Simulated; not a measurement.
Pulling on the C1–H2 bond in CH3 (SMILES [CH3]) (multiplicity 2 held, fragments rigid). Energies count from the point at 1.079 Å.
Geometry at that point (charge 0, multiplicity 2):
```xyz
4

C      0.0000     0.0000     0.0000
H      1.0691    -0.1456    -0.0023
H     -0.6606    -0.8531     0.0045
H     -0.4085     0.9987    -0.0022
```

Restricted levels (R-, RO-) in cc, def2 and unpolarised 6-31G sets keep to the state of the molecule at rest. Unrestricted levels (U-) break spin symmetry where that is lower. Active spaces are followed from a long bond inwards. Curves can end on different states.

Frozen-core correlation.

Codes used: unnamed code (Gaussian basis) for Hartree–Fock, density functionals and correlated methods.

Energies in eV.

| R (Å) | RO-PBE/cc-pVTZ | U-MP2/cc-pVTZ | SC-NEVPT2 on CASSCF(3,3)/cc-pVTZ | FIC-NEVPT4(SD) on CASSCF(3,3)/cc-pVTZ | FIC-MRCISD+Q on CASSCF(3,3)/cc-pVTZ |
|---|---|---|---|---|---|
| 0.863 | 1.35 | 1.28 | 1.34 | 1.31 | 1.31 |
| 0.971 | 0.28 | 0.24 | 0.27 | 0.26 | 0.26 |
| 1.079 | 0.00 | 0.00 | 0.00 | 0.00 | 0.00 |
| 1.187 | 0.15 | 0.19 | 0.16 | 0.17 | 0.17 |
| 1.295 | 0.52 | 0.62 | 0.55 | 0.57 | 0.58 |
| 1.457 | 1.27 | 1.48 | 1.32 | 1.35 | 1.35 |
| 1.619 | 2.07 | ? | 2.12 | 2.16 | 2.16 |
| 1.888 | 3.31 | 3.93 | 3.29 | 3.33 | 3.33 |
| 2.158 | 4.32 | ? | 4.10 | 4.14 | 4.15 |
| 2.482 | 5.24 | 4.83 | 4.63 | 4.68 | 4.69 |
| 2.913 | 6.05 | 4.94 | 4.89 | 4.94 | 4.95 |
| 3.453 | 6.63 | 4.97 | 4.96 | 5.02 | 5.03 |

Task: Fill in the missing entries.

Result: 
- 1.619, U-MP2/cc-pVTZ: 2.51
- 2.158, U-MP2/cc-pVTZ: 4.55

Doubts at one or more of the structures used: a restricted determinant that unrestricted orbitals would lower (RO-PBE/cc-pVTZ); a spin-contaminated determinant (U-MP2/cc-pVTZ).

The program is a first-principles code.
